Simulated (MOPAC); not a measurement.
**PM6-D3 run of C2H3NO (Nitrosoethylene)**

What is the adiabatic ionisation energy of C2H3NO (Nitrosoethylene) at PM6-D3? 

The results are computed with MOPAC 23.2.5.

5 further runs of the same task are left out: 1 that didn't finish, 4 set aside as unsound or not needed.

### Step 1. Starting point

C2H3NO has 7 atoms, charge 0, and is taken as a singlet. As SMILES, `C=CN=O`. All atoms were displaced at random from a relaxed shape. The run starts from this shape.

Bond lengths: C1–C2 1.320 Å, C2–N3 1.441 Å, N3–O4 1.177 Å, C1–H5 1.093 Å, C1–H6 1.086 Å, C2–H7 1.079 Å. Angles: C1–C2–N3 117.7°, C2–N3–O4 115.3°, C1–C2–H7 127.9°, N3–C2–H7 114.4°, C2–C1–H5 121.3°, C2–C1–H6 119.2°, H5–C1–H6 119.5°.

### Step 2. A geometry optimisation at PM6-D3

mol.mop reads:

```
PM6-D3 CYCLES=300 PRECISE DISP GNORM=0.05 BONDS THREADS=1 AUX(PRECISION=6)
PM6-D3 optimise
C=CN=O
C      0.095340     1.007891    -0.394165
C     -0.078656    -0.080688     0.332185
N      0.142073    -1.353802    -0.305631
O     -0.026385    -2.294790     0.380301
H     -0.071541     2.002978     0.025288
H      0.397145     0.909675    -1.433082
H     -0.386594    -0.146415     1.363897
```

On the command line:

```bash
$ mopac mol.mop
```

mol.out:

```text
MOPAC v23.2.5
PM6-D3 CALCULATION RESULTS
[...]
 *  GNORM      - EXIT WHEN GRADIENT NORM DROPS BELOW 0.050
[...]
           Empirical Formula: C2 H3 N O  =     7 atoms
      MOLECULAR POINT GROUP   :   Cs
[...]
 CYCLE:     1 TIME:   0.008 TIME LEFT:  2.00D  GRAD.:    95.392 HEAT:  40.31769
[...]
 CYCLE:    25 TIME:   0.000 TIME LEFT:  2.00D  GRAD.:     0.045 HEAT:  38.26651
[...]
     SCF FIELD WAS ACHIEVED
[...]
                              SUM =         38.26651 KCAL/MOL = FINAL HEAT OF FORMATION
          TOTAL ENERGY            =       -753.61467 EV
          ELECTRONIC ENERGY       =      -2032.55591 EV
          CORE-CORE REPULSION     =       1278.94123 EV
          COSMO AREA              =         93.09 SQUARE ANGSTROMS
          COSMO VOLUME            =         74.73 CUBIC ANGSTROMS
          GRADIENT NORM           =          0.04465          =       0.01688 PER ATOM
          IONIZATION POTENTIAL    =          9.296128 EV
          HOMO LUMO ENERGIES (EV) =         -9.296 -1.238
          NO. OF FILLED LEVELS    =         11
          MOLECULAR WEIGHT        =         57.0518         POINT GROUP:  Cs
[...]
                             CARTESIAN COORDINATES
   1    C        0.092808289     1.019371385    -0.398279517
   2    C       -0.085738399    -0.075875369     0.344449302
   3    N        0.145027522    -1.370454052    -0.296108161
   4    O       -0.024144367    -2.339955954     0.368763892
   5    H       -0.053103003     2.022159647    -0.013369277
   6    H        0.396444352     0.988534635    -1.441456733
   7    H       -0.391083878    -0.058673597     1.393261878
           Empirical Formula: C2 H3 N O  =     7 atoms
      MOLECULAR POINT GROUP   :   Cs
[...]
              NET ATOMIC CHARGES AND DIPOLE CONTRIBUTIONS
  ATOM NO.   TYPE          CHARGE      No. of ELECS.   s-Pop       p-Pop
    1          C          -0.174222        4.1742     1.13077     3.04345
    2          C          -0.255862        4.2559     1.14171     3.11415
    3          N           0.174526        4.8255     1.74371     3.08177
    4          O          -0.224021        6.2240     1.90215     4.32187
    5          H           0.150409        0.8496     0.84959
    6          H           0.161430        0.8386     0.83857
    7          H           0.167740        0.8323     0.83226
 DIPOLE           X         Y         Z       TOTAL
 POINT-CHG.     0.129     2.789    -0.740     2.889
 HYBRID        -0.301     0.012     1.005     1.049
 SUM           -0.172     2.802     0.265     2.820
[...]
 * JOB ENDED NORMALLY *
[...]
```

Run time: 0.08 s. Hardware: 1 thread of Arm Neoverse N1, shared host.

The path in brief:

```csv
step,energy from the first frame kept (eV),largest force (eV/Å)
0,0.0000,2.6535
1,-0.0142,1.4806
2,-0.0402,1.0649
3,-0.0475,1.5903
4,-0.0713,1.0521
5,-0.0779,0.5738
6,-0.0830,0.5167
7,-0.0852,0.3887
8,-0.0855,0.4763
9,-0.0878,0.2454
10,-0.0888,0.0371
11,-0.0889,0.0151
12,-0.0889,0.0181
13,-0.0889,0.0073
14,-0.0889,0.0058
15,-0.0889,0.0086
16,-0.0889,0.0066
17,-0.0889,0.0027
18,-0.0889,0.0022
19,-0.0889,0.0023
20,-0.0889,0.0026
21,-0.0889,0.0034
22,-0.0889,0.0016
23,-0.0889,0.0016
24,-0.0889,0.0012
```

After the run. Bond lengths: C1–C2 1.335 Å, C2–N3 1.463 Å, N3–O4 1.188 Å, C1–H5 1.084 Å, C1–H6 1.087 Å, C2–H7 1.092 Å. Angles: C1–C2–N3 117.5°, C2–N3–O4 117.1°, C1–C2–H7 123.9°, N3–C2–H7 118.6°, C2–C1–H5 122.9°, C2–C1–H6 123.2°, H5–C1–H6 113.9°.

### Step 3. The doublet cation: a geometry optimisation at PM6-D3

mol.mop reads:

```
PM6-D3 GNORM=0.05 CYCLES=300 UHF DISP CHARGE=1 AUX(PRECISION=9) THREADS=1
optimise of C2H3NO

C      0.092808 1     1.019371 1    -0.398280 1
C     -0.085738 1    -0.075875 1     0.344449 1
N      0.145028 1    -1.370454 1    -0.296108 1
O     -0.024144 1    -2.339956 1     0.368764 1
H     -0.053103 1     2.022160 1    -0.013369 1
H      0.396444 1     0.988535 1    -1.441457 1
H     -0.391084 1    -0.058674 1     1.393262 1
```

On the command line:

```bash
$ mopac mol.mop
```

mol.out:

```text
MOPAC v23.2.5
PM6-D3 CALCULATION RESULTS
[...]
 *  GNORM      - EXIT WHEN GRADIENT NORM DROPS BELOW 0.050
[...]
           Empirical Formula: C2 H3 N O  =     7 atoms
      MOLECULAR POINT GROUP   :   Cs
[...]
 CYCLE:     1 TIME:   0.008 TIME LEFT:  2.00D  GRAD.:   134.193 HEAT:  240.4932
[...]
 CYCLE:    36 TIME:   0.000 TIME LEFT:  2.00D  GRAD.:     0.041 HEAT:  227.6338
[...]
     SCF FIELD WAS ACHIEVED
[...]
                              SUM =        227.63375 KCAL/MOL = FINAL HEAT OF FORMATION
          TOTAL ENERGY            =       -745.40489 EV
          ELECTRONIC ENERGY       =      -2026.06172 EV
          CORE-CORE REPULSION     =       1280.65683 EV
          COSMO AREA              =         92.79 SQUARE ANGSTROMS
          COSMO VOLUME            =         73.78 CUBIC ANGSTROMS
          GRADIENT NORM           =          0.04113          =       0.01555 PER ATOM
          IONIZATION POTENTIAL    =         16.658502 EV
          ALPHA SOMO LUMO (EV)    =        -16.659 -8.008
          BETA  SOMO LUMO (EV)    =        -17.339 -7.479
          NO. OF ALPHA ELECTRONS  =         11
          NO. OF BETA  ELECTRONS  =         10
          MOLECULAR WEIGHT        =         57.0518         POINT GROUP:  Cs
[...]
                             CARTESIAN COORDINATES
   1    C        0.105447123     1.015235084    -0.442300168
   2    C       -0.094628935    -0.047483243     0.379717314
   3    N        0.078715235    -1.329194899    -0.094308823
   4    O        0.028430249    -2.427314519     0.204944750
   5    H       -0.028341389     2.047384618    -0.082988524
   6    H        0.405826076     0.938597098    -1.494338195
   7    H       -0.400429541     0.076553583     1.446388089
           Empirical Formula: C2 H3 N O  =     7 atoms
      MOLECULAR POINT GROUP   :   Cs
[...]
              NET ATOMIC CHARGES AND DIPOLE CONTRIBUTIONS
  ATOM NO.   TYPE          CHARGE      No. of ELECS.   s-Pop       p-Pop
    1          C           0.086413        3.9136     1.16626     2.74733
    2          C          -0.316789        4.3168     1.12192     3.19487
    3          N           0.388356        4.6116     1.51348     3.09816
    4          O           0.186452        5.8135     1.89810     3.91545
    5          H           0.205595        0.7944     0.79440
    6          H           0.191244        0.8088     0.80876
    7          H           0.258729        0.7413     0.74127
 DIPOLE           X         Y         Z       TOTAL
 POINT-CHG.     0.067     2.418    -0.501     2.470
 HYBRID        -0.098    -0.511     0.403     0.658
 SUM           -0.031     1.908    -0.098     1.910
[...]
                    (S**2)  =    0.788306
[...]
 * JOB ENDED NORMALLY *
[...]
```

It took 0.13 s on 1 thread of Arm Neoverse N1, shared host.

Step by step:

| step | energy from the first frame kept (eV) | largest force (eV/Å) |
| --- | --- | --- |
| 0 | 0.0000 | 4.5260 |
| 2 | -0.3047 | 4.7229 |
| 4 | -0.4639 | 2.2240 |
| 6 | -0.5209 | 1.1878 |
| 8 | -0.5424 | 0.7304 |
| 10 | -0.5513 | 0.3084 |
| 12 | -0.5551 | 0.0706 |
| 14 | -0.5565 | 0.0861 |
| 16 | -0.5573 | 0.0313 |
| 18 | -0.5574 | 0.0162 |
| 20 | -0.5575 | 0.0164 |
| 22 | -0.5575 | 0.0111 |
| 24 | -0.5576 | 0.0071 |
| 26 | -0.5575 | 0.0322 |
| 28 | -0.5576 | 0.0067 |
| 30 | -0.5576 | 0.0116 |
| 32 | -0.5576 | 0.0040 |
| 34 | -0.5576 | 0.0025 |
| 35 | -0.5576 | 0.0011 |

After the run. Bond lengths: C1–C2 1.358 Å, C2–N3 1.378 Å, N3–O4 1.139 Å, C1–H5 1.101 Å, C1–H6 1.097 Å, C2–H7 1.117 Å. Angles: C1–C2–N3 120.1°, C2–N3–O4 143.2°, C1–C2–H7 122.1°, N3–C2–H7 117.8°, C2–C1–H5 121.2°, C2–C1–H6 124.5°, H5–C1–H6 114.3°.

### Step 4. Summary of results

At PM6-D3:

| quantity | value |
| --- | --- |
| run 1, PM6-D3: total energy at the end | -27.69483 Eh |
| run 1, PM6-D3: dipole moment | 2.82 D |
| run 1, PM6-D3: HOMO energy | -9.30 eV |
| run 1, PM6-D3: LUMO energy | -1.24 eV |
| run 1, PM6-D3: HOMO–LUMO gap | 8.06 eV |
| run 1, PM6-D3: dispersion energy | -2.95 kJ/mol |
| run 1, PM6-D3: heat of formation | 38.3 kcal/mol |
| doublet cation: total energy at the end | -27.39312 Eh |
| doublet cation: HOMO energy (over α and β) | -16.66 eV |
| doublet cation: LUMO energy (over α and β) | -8.01 eV |
| doublet cation: dispersion energy | -2.76 kJ/mol |
| doublet cation: heat of formation | 227.6 kcal/mol |
| doublet cation: ⟨S²⟩ | 0.788 |
| adiabatic ionisation energy (to the doublet cation, no zero-point term) | 8.212 eV |

**Reading.** The adiabatic ionisation energy (to the doublet cation, no zero-point term) is 8.21 eV (792 kJ/mol). The optimisation (run 1, PM6-D3) took 24 steps and changed the energy by -0.089 eV. The optimisation (doublet cation) took 35 steps and changed the energy by -0.558 eV.
